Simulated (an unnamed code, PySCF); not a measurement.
# Zinc-blende AlN (metastable phase): properties by level of theory

```
level (code)      lattice parameter a (Å)  bulk modulus B0 (GPa)  cohesive energy (eV/atom)
----------------  -----------------------  ---------------------  -------------------------
BLYP (unnamed code)                       4.425                    185                       5.35
PBEsol (unnamed code)                     4.378                    200                       6.07
r²SCANh (unnamed code)                    4.361                    215                       5.74
MP2 (PySCF)                         4.388                    205                       6.20
CCSD (PySCF)                        4.372                    212                       5.77
CCSD(T) (PySCF)                     4.383                    207                       5.92
```

The unnamed code's density-functional and Hartree–Fock values are scalar-relativistic unless marked +SOC, with PAW data made under PBE.

The PySCF values are extrapolated in k-mesh and basis set, and are uncertain by at least 0.02 Å in a, 3 % in B0 and 0.04 eV in the cohesive energy. Smaller differences between levels are not resolved.

Free atoms are spin-polarised, in the lowest state found; at levels without +SOC their spin–orbit coupling is left out.

The unnamed code is a program for electronic structure.
